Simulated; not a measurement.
# C2H2F4 (norflurane): CAM-B3LYP/cc-pVDZ

What is the vertical ionisation energy of C2H2F4 (norflurane) at CAM-B3LYP/cc-pVDZ? 

The calculation is run with an electronic-structure code.

46 further runs of the same task are left out: 1 that didn't finish, 45 set aside as unsound or not needed.

## (1) The system as given

C2H2F4 has 8 atoms, charge 0, and is taken as a singlet. SMILES: `FCC(F)(F)F`. The shape is that of a PBE0-D4/def2-TZVP optimisation.

Bond lengths: F1–C2 1.364 Å, C2–C3 1.514 Å, C3–F4 1.332 Å, C3–F5 1.339 Å, C3–F6 1.332 Å, C2–H7 1.092 Å, C2–H8 1.092 Å. Some angles: F1–C2–C3 109.8°, C2–C3–F4 111.9°, C2–C3–F5 108.9°, C2–C3–F6 111.9°, F4–C3–F5 108.1°, F4–C3–F6 107.9°, F5–C3–F6 108.1°, F1–C2–H7 109.7°, F1–C2–H8 109.7°, C3–C2–H7 108.6°.

## (2) The energy at CAM-B3LYP/cc-pVDZ

molecule.yaml reads:

```yaml
crystal:
  periodic: [false, false, false]
  atoms:
    - {symbol: F, position_ang: [-0.224600, -1.506500, 0.915200]}
    - {symbol: C, position_ang: [-0.211200, -0.737800, -0.211700]}
    - {symbol: C, position_ang: [0.211200, 0.674300, 0.135500]}
    - {symbol: F, position_ang: [1.434400, 0.711300, 0.662400]}
    - {symbol: F, position_ang: [0.217100, 1.411800, -0.982100]}
    - {symbol: F, position_ang: [-0.624600, 1.243600, 1.002900]}
    - {symbol: H, position_ang: [0.502000, -1.148600, -0.930100]}
    - {symbol: H, position_ang: [-1.212300, -0.705100, -0.647900]}
basis:
  gaussian:
    orbitals: cc-pVDZ
hamiltonian:
  xc: {name: CAM-B3LYP}
output:
  orbitals: {seedname: orbitals}
accuracy: high
```

The run is started by

```
$ dft run molecule.yaml --threads 1 --pin off --max-ram 3480MiB --events-out events.jsonl --progress --plain --runs-dir runs
```

Standard output:

```text
Warning: RAYON_NUM_THREADS=1 ignored (pool sized by the plan → 1); use --threads N
Functional definition: CAM-B3LYP
  name "CAM-B3LYP"
  parameter alpha = 0.19
  parameter beta = 0.46
  parameter omega = 0.33/bohr
  parameter ac = 0.81
  exchange = (1 - alpha - beta)*b88_x + beta*b88_x_sr(omega) + alpha*exact_x + beta*exact_x_lr(omega)
  correlation = (1 - ac)*vwn5_c + ac*lyp_c
2143 factors; integrals over basis functions are off by at most 2.6e-9 eV
349 factors; integrals over basis functions are off by at most 1.9e-9 eV
mean field evaluation 1: about -12967.8479 eV, gradient 4.4e1 eV
mean field evaluation 2: about -12967.3390 eV, gradient 5.0e1 eV
mean field evaluation 4: about -12970.7879 eV, gradient 1.2e0 eV
mean field evaluation 8: about -12970.9894 eV, gradient 1.6e-1 eV
mean field evaluation 16: about -12970.9895 eV, gradient 1.0e-5 eV
mean field -12970.98948063 eV, -476.6750713605 hartree, gradient 7.6e-8 eV, S^2 0.000000; 0 other end points of the search recorded, 0 dependent functions left out
reference -12970.98949471 eV, -476.6750718782 hartree; 25, 25 occupied and 69, 69 virtual orbitals, 2143 factors
Total energy: -12970.98949471 eV, -476.6750718782 hartree
```

It took 10 s on 1 thread of Arm Neoverse V1, shared host; peak memory 0.37 GiB.

## (3) The doublet cation

input.yaml reads:

```yaml
crystal:
  periodic: [false, false, false]
  atoms:
    - {symbol: F, position_ang: [-0.224600, -1.506500, 0.915200]}
    - {symbol: C, position_ang: [-0.211200, -0.737800, -0.211700]}
    - {symbol: C, position_ang: [0.211200, 0.674300, 0.135500]}
    - {symbol: F, position_ang: [1.434400, 0.711300, 0.662400]}
    - {symbol: F, position_ang: [0.217100, 1.411800, -0.982100]}
    - {symbol: F, position_ang: [-0.624600, 1.243600, 1.002900]}
    - {symbol: H, position_ang: [0.502000, -1.148600, -0.930100]}
    - {symbol: H, position_ang: [-1.212300, -0.705100, -0.647900]}
basis:
  gaussian:
    orbitals: cc-pVDZ
total_charge: 1
magnetization:
  spin_polarized: true
  initial_magnetization: 1
hamiltonian:
  xc: {name: CAM-B3LYP}
accuracy: high
output:
  orbitals: {seedname: orbitals}
```

The run is started by

```
$ dft run input.yaml --threads 1 --pin off --max-ram 3480MiB --events-out events.jsonl --progress --plain --runs-dir runs
```

Standard output, shortened:

```text
Warning: RAYON_NUM_THREADS=1 ignored (pool sized by the plan → 1); use --threads N
[... 2 set-up lines as earlier in the session ...]
[...]
2143 factors; integrals over basis functions are off by at most 2.6e-9 eV
349 factors; integrals over basis functions are off by at most 1.9e-9 eV
[...]
mean field -12957.96430623 eV, -476.1964050303 hartree, gradient 2.4e-8 eV, S^2 0.753847; 4 other end points of the search recorded, 0 dependent functions left out
reference -12957.96431969 eV, -476.1964055250 hartree; 25, 24 occupied and 69, 70 virtual orbitals, 2143 factors
Total energy: -12957.96431969 eV, -476.1964055250 hartree
```

It took 33 s on 1 thread of Arm Neoverse V1, shared host; peak memory 0.53 GiB.

## (4) What came out

At CAM-B3LYP/cc-pVDZ:

| quantity | value |
| --- | --- |
| singlet C2H2F4: total energy | -476.67507 Eh |
| singlet C2H2F4: HOMO energy | -11.58 eV |
| singlet C2H2F4: LUMO energy | 2.91 eV |
| singlet C2H2F4: HOMO–LUMO gap | 14.49 eV |
| doublet cation: total energy | -476.19641 Eh |
| doublet cation: HOMO energy (highest over α and β) | -19.81 eV |
| doublet cation: LUMO energy (lowest over α and β) | -14.45 eV |
| doublet cation: ⟨S²⟩ | 0.754 |
| vertical ionisation energy (to the doublet cation) | 13.025 eV |

**Reading.** Removing an electron at fixed nuclei costs 13.03 eV (300 kcal/mol). The negative HOMO energy of the first species, 11.58 eV, lies 1.44 eV below that difference.
